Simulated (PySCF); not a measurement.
Gas-phase reaction: 2 SiH2Cl + HOCl ⇌ SiCl3OH + 3 H + SiH

Energies from PySCF, thermal terms from the rigid-rotor harmonic-oscillator model, ideal gas at 1 bar. † marks an energy on the PBE0/def2-TZVP geometry and frequencies; other levels use their own. MP2 freezes the core. 6-31G* has spherical d functions here. Open shells (unrestricted): SiH2Cl (multiplicity 2), H (multiplicity 2), SiH (multiplicity 2, electronic degeneracy 4); the rest are closed-shell singlets. Spin-orbit splitting is ignored; it lowers the true energy and changes the entropy of SiH. B3LYP is the form with VWN-RPA correlation. SiH2Cl, SiCl3OH: computed as isolated molecules; such fragments, hydroxides, amides, oligomers or adducts are transient or little studied in the gas. MP2 isn't extrapolated to the basis-set limit; its ΔH°(298 K) is 146.8 kJ in def2-SVP and 166.8 kJ in def2-TZVPP. The harmonic model lacks anharmonicity and excited electronic states, which grow with temperature; levels with a mode under 35 cm⁻¹ are left out. Internal rotation in SiCl3OH is treated as a harmonic vibration of one conformer, which makes the entropy rough.

| level | ΔE electronic, kJ | ΔH°(298 K), kJ | ΔS°(298 K), J/K | ΔG°(1800 K), kJ |
|---|---|---|---|---|
| B3LYP/6-31G* | 309 | 266 | 133 | -45 |
| MP2/def2-SVP† | 190 | 147 | 134 | -166 |
| PBE/def2-TZVP† | 288 | 245 | 134 | -67 |
| PBE0/def2-SVP† | 260 | 217 | 134 | -95 |
| r2SCAN/def2-TZVP† | 283 | 240 | 134 | -72 |
ΔH° is lowest at MP2/def2-SVP† and highest at B3LYP/6-31G*. No reference value is set beside these.
